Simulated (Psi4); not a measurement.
# USCAN/def2-SVP (sweep point 4) run of BH2O (SMILES [BH]O)

What is the vertical ionisation energy of BH2O at USCAN/def2-SVP (sweep point 4)? 

Program for the calculation: Psi4 1.11.

## 1. Starting point

BH2O has 4 atoms, charge 0, and is taken as a doublet. SMILES: `[BH]O`. The coordinates come from a PBE0-D4/def2-TZVP relaxation.

Bond lengths: B1–O2 1.333 Å, B1–H3 1.201 Å, O2–H4 0.961 Å. Angles: B1–O2–H4 114.6°, O2–B1–H3 121.0°.

## 2. A single-point energy at USCAN/def2-SVP (sweep point 4)

The input, calc.dat:

```
memory 1600 mb

molecule system {
  0 2
  B     -0.006100    -0.485500     0.388300
  O      0.119700     0.544500    -0.448600
  H     -1.064200    -1.032400     0.540300
  H      1.006100     0.913200    -0.500300
  symmetry c1
}

set globals {
  basis def2-SVP
  reference uks
  puream true
  scf_type pk
  dft_radial_points 99
  dft_spherical_points 590
  maxiter 150
}

energy("scan")
```

On the command line:

```
$ psi4 -n 1 calc.dat calc.out
```

calc.out:

```text
[...]
  Running in c1 symmetry.
[...]
  Nuclear repulsion =   25.941696431051930
[...]
  Multiplicity = 2
[...]
  Nalpha       = 8
  Nbeta        = 7
[...]
    Number of basis functions: 38
[...]
   @UKS iter   1:  -100.97419931640377   -3.01733e-01   1.56376e-02 ADIIS/DIIS
[...]
   @UKS iter   9:  -101.11586218660304   -1.52440e-09   2.15741e-07 DIIS
[...]
   @S^2 Observed:                7.523442573E-01
[...]
    Orbital Energies [Eh]
    ---------------------
    Alpha Occupied:
       1A    -19.001551     2A     -6.678026     3A     -1.008310
       4A     -0.556216     5A     -0.399380     6A     -0.379327
       7A     -0.355493     8A     -0.168448
    Alpha Virtual:
       9A     -0.044989    10A      0.048861    11A      0.167354
      12A      0.182152    13A      0.228410    14A      0.285974
      15A      0.315995    16A      0.499774    17A      0.555880
      18A      0.693318    19A      0.918201    20A      0.921185
      21A      0.950386    22A      0.959874    23A      1.088079
      24A      1.129585    25A      1.258513    26A      1.353954
[...]
  @UKS Final Energy:  -101.11586218660304
   => Energetics <=
    Nuclear Repulsion Energy =             25.9416964310519305
    One-Electron Energy =                -188.5815452557962431
    Two-Electron Energy =                  74.8461710685634500
    DFT Exchange-Correlation Energy =     -13.3221844304221673
    Empirical Dispersion Energy =           0.0000000000000000
    VV10 Nonlocal Energy =                  0.0000000000000000
    Total Energy =                       -101.1158621866030387
[...]
 Multipole Moments:
 ------------------------------------------------------------------------------------
     Multipole            Electronic (a.u.)      Nuclear  (a.u.)        Total (a.u.)
 ------------------------------------------------------------------------------------
 L = 1.  Multiply by 2.5417464519 to convert [e a0] to [Debye]
 Dipole X            :          0.5763763           -0.1051617            0.4712146
 Dipole Y            :          0.1432423            0.2503438            0.3935861
 Dipole Z            :          0.0485401           -0.2436892           -0.1951491
 Magnitude           :                                                    0.6442332
[...]
```

Wall time 15 s (1 thread of Intel Xeon Platinum 8375C at 2.90GHz (Ice Lake), shared host); peak memory 0.82 GiB.

## 3. The singlet cation

The input, job.in:

```
memory 1600 mb

molecule {
  1 1
  B     -0.006100    -0.485500     0.388300
  O      0.119700     0.544500    -0.448600
  H     -1.064200    -1.032400     0.540300
  H      1.006100     0.913200    -0.500300
  units angstrom
  symmetry c1
}

set puream true
set scf_type pk
set dft_radial_points 99
set dft_spherical_points 590

energy('scan/def2-SVP')
```

On the command line:

```
$ psi4 -i job.in -o job.out -n 1
```

job.out, shortened:

```text
[...]
  Running in c1 symmetry.
[...]
  Nuclear repulsion =   25.941696431051930
[...]
  Multiplicity = 1
[...]
  Nalpha       = 7
  Nbeta        = 7
[...]
    Number of basis functions: 38
[...]
   @RKS iter   1:  -100.67209476359899    3.71190e-04   1.48957e-02 ADIIS/DIIS
[...]
   @RKS iter   8:  -100.80239702267855   -4.07282e-08   6.97921e-07 DIIS
[...]
    Orbital Energies [Eh]
    ---------------------
    Doubly Occupied:
       1A    -19.329948     2A     -7.078335     3A     -1.324303
       4A     -0.864382     5A     -0.705566     6A     -0.693652
       7A     -0.663417
[...]
  @RKS Final Energy:  -100.80239702267855
   => Energetics <=
    Nuclear Repulsion Energy =             25.9416964310519305
    One-Electron Energy =                -183.7211165332965095
    Two-Electron Energy =                  69.9511537805613131
    DFT Exchange-Correlation Energy =     -12.9741307009952678
    Empirical Dispersion Energy =           0.0000000000000000
    VV10 Nonlocal Energy =                  0.0000000000000000
    Total Energy =                       -100.8023970226785480
[...]
 Multipole Moments:
 ------------------------------------------------------------------------------------
     Multipole            Electronic (a.u.)      Nuclear  (a.u.)        Total (a.u.)
 ------------------------------------------------------------------------------------
 L = 1.  Multiply by 2.5417464519 to convert [e a0] to [Debye]
 Dipole X            :          0.7801915           -0.1051617            0.6750298
 Dipole Y            :         -0.8607647            0.2503438           -0.6104209
 Dipole Z            :          0.9605233           -0.2436892            0.7168341
 Magnitude           :                                                    1.1585034
[...]
```

Run time: 11 s. Hardware: 1 thread of Intel Xeon Platinum 8375C at 2.90GHz (Ice Lake), shared host; peak memory 0.82 GiB.

## 4. Outcome

Level: USCAN/def2-SVP (sweep point 4).

| quantity | value |
| --- | --- |
| doublet BH2O: total energy | -101.11586 Eh |
| doublet BH2O: dipole moment | 1.64 D |
| doublet BH2O: HOMO energy (highest over α and β) | -4.58 eV |
| doublet BH2O: LUMO energy (lowest over α and β) | -1.26 eV |
| doublet BH2O: ⟨S²⟩ | 0.752 |
| singlet cation: total energy | -100.80240 Eh |
| singlet cation: HOMO energy | -18.05 eV |
| singlet cation: LUMO energy | -11.96 eV |
| singlet cation: HOMO–LUMO gap | 6.09 eV |
| vertical ionisation energy (to the singlet cation) | 8.530 eV |

In words: The vertical ionisation energy comes to 8.53 eV (197 kcal/mol). Only the singlet of the ionised species was computed; a triplet could lie lower.
